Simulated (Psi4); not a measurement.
# r2SCAN/cc-pVDZ run of C2Cl2O2 (oxalyl chloride)

What is the energy change on altering one bond length of C2Cl2O2 (oxalyl chloride) at r2SCAN/cc-pVDZ? 

The results are computed with Psi4 1.11.

1 further run of the same task is left out (it didn't finish). Runs told in other sessions of the task aren't counted.

## Step 1: The molecule

C2Cl2O2 has 6 atoms, charge 0, and is taken as a singlet. SMILES: `O=C(Cl)C(=O)Cl`. The coordinates come from a PBE0-D4/def2-TZVP relaxation. This is one conformer, not always the lowest.

Bond lengths: O1–C2 1.178 Å, C2–Cl3 1.739 Å, C2–C4 1.549 Å, C4–O5 1.178 Å, C4–Cl6 1.739 Å. Angles: O1–C2–Cl3 124.1°, O1–C2–C4 124.2°, Cl3–C2–C4 111.7°, C2–C4–O5 124.2°, C2–C4–Cl6 111.7°, O5–C4–Cl6 124.1°.

## Step 2: Energy and gradient at r2SCAN/cc-pVDZ

Input file job.py:

```python
import psi4

psi4.set_memory('2200 MB')
psi4.set_num_threads(1)
psi4.core.set_output_file('c2cl2o2.out', False)

molecule = psi4.geometry("""
0 1
O     -1.26142998     0.10994427    -3.02626411
C     -0.69290588    -0.74583711    -1.05218061
Cl    -1.30733143    -3.84211557    -0.14176725
C      0.69509796     0.74513791     1.05121685
O      1.27985481    -0.11587801     3.01827057
Cl     1.28673342     3.84874851     0.15070566
units au
symmetry c1
no_reorient
no_com
""")

psi4.set_options({
    'basis': 'cc-pVDZ',
    'puream': True,
    'e_convergence': 1e-09,
    'd_convergence': 1e-08,
    'scf_type': 'pk',
    'dft_radial_points': 99,
    'dft_spherical_points': 590,
})

E, wfn = psi4.gradient("r2scan", return_wfn=True)
psi4.oeprop(wfn, "WIBERG_LOWDIN_INDICES", "QUADRUPOLE", "MAYER_INDICES", title="R2SCAN")
print('gradient / Eh bohr^-1')
print(E.np.round(6))
print(f'energy = {wfn.energy():.10f} Eh')
for k, v in sorted(psi4.core.scalar_variables().items()):
    print(f'{k:45s} {v:18.10f}')
```

Started as:

```bash
$ python job.py
```

c2cl2o2.out:

```text
[...]
  Running in c1 symmetry.
[...]
  Nuclear repulsion =  328.320572333126961
[...]
  Multiplicity = 1
[...]
  Nalpha       = 31
  Nbeta        = 31
[...]
    Number of basis functions: 92
[...]
   @RKS iter   1: -1146.70029939984170    5.89082e-02   7.68681e-03 ADIIS/DIIS
[...]
   @RKS iter  12: -1146.90899865499455   -1.36424e-12   2.89720e-09 DIIS
[...]
  @RKS Final Energy: -1146.90899865499455
   => Energetics <=
    Nuclear Repulsion Energy =            328.3205723331269610
    One-Electron Energy =               -2232.3501850380762335
    Two-Electron Energy =                 841.4552635949956993
    DFT Exchange-Correlation Energy =     -84.3346495450412590
    Empirical Dispersion Energy =           0.0000000000000000
    VV10 Nonlocal Energy =                  0.0000000000000000
    Total Energy =                      -1146.9089986549945479
[...]
  -Total Gradient:
     Atom            X                  Y                   Z
    ------   -----------------  -----------------  -----------------
       1        0.006151980910    -0.008552294250     0.020783792366
       2       -0.006444747180    -0.003722011647    -0.012233522613
       3        0.001888990474     0.011260673085    -0.004096265639
       4        0.006520100145     0.003696628816     0.012200142376
       5       -0.006298470025     0.008598139996    -0.020720476753
       6       -0.001817748696    -0.011281179523     0.004066308495
[...]
 Multipole Moments:
 ------------------------------------------------------------------------------------
     Multipole            Electronic (a.u.)      Nuclear  (a.u.)        Total (a.u.)
 ------------------------------------------------------------------------------------
 L = 1.  Multiply by 2.5417464519 to convert [e a0] to [Debye]
 Dipole X            :          0.1870536           -0.1896151           -0.0025614
 Dipole Y            :         -0.0602702            0.0610949            0.0008246
 Dipole Z            :         -0.0811118            0.0822221            0.0011103
 Magnitude           :                                                    0.0029110
 L = 2.  Multiply by 1.3450342976 to convert [e a0^2] to [Debye ang]
 Quadrupole XX       :       -122.3812819           88.8151220          -33.5661599
 Quadrupole XY       :       -173.5097660          173.4914205           -0.0183455
[...]
```

On the terminal:

```text
gradient / Eh bohr^-1
[[ 0.006152 -0.008552  0.020784]
 [-0.006445 -0.003722 -0.012234]
 [ 0.001889  0.011261 -0.004096]
 [ 0.00652   0.003697  0.0122  ]
 [-0.006298  0.008598 -0.02072 ]
 [-0.001818 -0.011281  0.004066]]
energy = -1146.9089986550 Eh
CURRENT ENERGY                                  -1146.9089986550
CURRENT REFERENCE ENERGY                        -1146.9089986550
DD SOLVATION ENERGY                                 0.0000000000
DFT FUNCTIONAL TOTAL ENERGY                     -1146.9089986550
DFT TOTAL ENERGY                                -1146.9089986550
DFT VV10 ENERGY                                     0.0000000000
DFT XC ENERGY                                     -84.3346495450
GRID ELECTRONS ALPHA                               30.9999998623
GRID ELECTRONS BETA                                30.9999998623
GRID ELECTRONS TOTAL                               61.9999997245
NUCLEAR REPULSION ENERGY                          328.3205723331
ONE-ELECTRON ENERGY                             -2232.3501850381
PCM POLARIZATION ENERGY                             0.0000000000
PE ENERGY                                           0.0000000000
SCF ITERATION ENERGY                            -1146.9089986550
SCF ITERATIONS                                     12.0000000000
SCF TOTAL ENERGY                                -1146.9089986550
TWO-ELECTRON ENERGY                               841.4552635950
XC GRID RADIAL POINTS                              99.0000000000
XC GRID SPHERICAL POINTS                          590.0000000000
XC GRID TOTAL POINTS                           321958.0000000000
```

Run time: 2.9 min. Hardware: 1 thread of Intel Xeon Platinum 8259CL at 2.50GHz (Skylake/Cascade Lake), shared host; peak memory 1.4 GiB.

## Step 3: The distorted shape: the energy at r2SCAN/cc-pVDZ

Input file c2cl2o2.xyz:

```xyz
6
C2Cl2O2
O     -0.713936     0.126524    -1.757567
C     -0.413086    -0.326336    -0.712927
Cl    -0.738226    -1.964816    -0.231157
C      0.321414     0.462654     0.400143
O      0.677270    -0.061320     1.597200
Cl     0.634494     2.105014    -0.076387
```

Input file run.py:

```python
import psi4

psi4.set_memory('2200 MB')
psi4.set_num_threads(1)
psi4.set_output_file('psi4.out', False)

with open('c2cl2o2.xyz') as f:
    atoms = ''.join(f.readlines()[2:])
geom = psi4.geometry('0 1\n' + atoms + 'symmetry c1')

options = {'basis': 'cc-pVDZ', 'reference': 'rks', 'puream': True, 'e_convergence': 1e-09, 'd_convergence': 1e-08, 'scf_type': 'pk', 'dft_radial_points': 99, 'dft_spherical_points': 590}
psi4.set_options(options)

e_tot, wfn = psi4.energy("r2scan", return_wfn=True)
psi4.oeprop(wfn, "QUADRUPOLE", "MULLIKEN_CHARGES", "LOWDIN_CHARGES", title="R2SCAN")
print('E =', round(e_tot, 9))
for k, v in sorted(psi4.core.scalar_variables().items()):
    print(f'{k:45s} {v:18.10f}')
```

Started as:

```bash
$ python run.py
```

psi4.out:

```text
[...]
  Running in c1 symmetry.
[...]
  Nuclear repulsion =  322.366801764466970
[...]
  Multiplicity = 1
[...]
  Nalpha       = 31
  Nbeta        = 31
[...]
    Number of basis functions: 92
[...]
   @RKS iter   1: -1146.65800214435853   -1.44067e-01   7.75985e-03 ADIIS/DIIS
[...]
   @RKS iter  13: -1146.87834914354153   -2.86491e-11   4.77162e-09 DIIS
[...]
  @RKS Final Energy: -1146.87834914354153
   => Energetics <=
    Nuclear Repulsion Energy =            322.3668017644669703
    One-Electron Energy =               -2220.5028138283664703
    Two-Electron Energy =                 835.4488042561879411
    DFT Exchange-Correlation Energy =     -84.1911413358300678
    Empirical Dispersion Energy =           0.0000000000000000
    VV10 Nonlocal Energy =                  0.0000000000000000
    Total Energy =                      -1146.8783491435415272
[...]
 Multipole Moments:
 ------------------------------------------------------------------------------------
     Multipole            Electronic (a.u.)      Nuclear  (a.u.)        Total (a.u.)
 ------------------------------------------------------------------------------------
 L = 1.  Multiply by 2.5417464519 to convert [e a0] to [Debye]
 Dipole X            :         -0.0620802            0.0179297           -0.0441506
 Dipole Y            :          0.1984487           -0.0183821            0.1800666
 Dipole Z            :         -0.2577905            0.0338442           -0.2239463
 Magnitude           :                                                    0.2907321
 L = 2.  Multiply by 1.3450342976 to convert [e a0^2] to [Debye ang]
 Quadrupole XX       :       -124.4740438           90.6686161          -33.8054278
 Quadrupole XY       :       -171.6628414          172.0051443            0.3423029
[...]
  Mulliken Charges: (a.u.)
   Center  Symbol    Alpha    Beta     Spin     Total
       1     O     4.04709  4.04709  0.00000 -0.09419
       2     C     2.93619  2.93619  0.00000  0.12762
       3    CL     8.49603  8.49603  0.00000  0.00793
       4     C     2.94182  2.94182  0.00000  0.11636
       5     O     4.10733  4.10733  0.00000 -0.21466
       6    CL     8.47153  8.47153  0.00000  0.05693
   Total alpha = 31.00000, Total beta = 31.00000, Total charge =  0.00000
  Lowdin Charges: (a.u.)
   Center  Symbol    Alpha    Beta     Spin     Total
[...]
```

Standard output:

```text
E = -1146.878349144
CURRENT ENERGY                                  -1146.8783491435
CURRENT REFERENCE ENERGY                        -1146.8783491435
DD SOLVATION ENERGY                                 0.0000000000
DFT FUNCTIONAL TOTAL ENERGY                     -1146.8783491435
DFT TOTAL ENERGY                                -1146.8783491435
DFT VV10 ENERGY                                     0.0000000000
DFT XC ENERGY                                     -84.1911413358
GRID ELECTRONS ALPHA                               30.9999998545
GRID ELECTRONS BETA                                30.9999998545
GRID ELECTRONS TOTAL                               61.9999997091
NUCLEAR REPULSION ENERGY                          322.3668017645
ONE-ELECTRON ENERGY                             -2220.5028138284
PCM POLARIZATION ENERGY                             0.0000000000
PE ENERGY                                           0.0000000000
SCF ITERATION ENERGY                            -1146.8783491435
SCF ITERATIONS                                     13.0000000000
SCF TOTAL ENERGY                                -1146.8783491435
TWO-ELECTRON ENERGY                               835.4488042562
XC GRID RADIAL POINTS                              99.0000000000
XC GRID SPHERICAL POINTS                          590.0000000000
XC GRID TOTAL POINTS                           322263.0000000000
```

Run time: 92 s. Hardware: 1 thread of Intel Xeon Platinum 8259CL at 2.50GHz (Skylake/Cascade Lake), shared host; peak memory 1.4 GiB.

## Step 4: Outcome

At r2SCAN/cc-pVDZ:

```
                                                         quantity           value
                                        first shape: total energy  -1146.90900 Eh
                                       first shape: dipole moment          0.01 D
                                         first shape: HOMO energy        -7.58 eV
                                         first shape: LUMO energy        -4.21 eV
                                       first shape: HOMO–LUMO gap         3.38 eV
                            first shape: largest force on an atom      1.198 eV/Å
                                    distorted shape: total energy  -1146.87835 Eh
                                   distorted shape: dipole moment          0.74 D
                                     distorted shape: HOMO energy        -7.50 eV
                                     distorted shape: LUMO energy        -4.81 eV
                                   distorted shape: HOMO–LUMO gap         2.69 eV
energy change with the C4–O5 bond stretched from 1.178 to 1.354 Å        0.834 eV
```

In words: With the C4–O5 bond stretched from 1.178 to 1.354 Å the energy rises by 0.83 eV (19.2 kcal/mol). The first shape isn't relaxed at this level, so the change isn't measured from a minimum. The largest force (first shape) is 1.20 eV/Å: the shape isn't a stationary point for this species at this level. Mulliken charges (distorted shape) run from -0.21 on O5 to +0.13 on C2; they depend strongly on the basis.
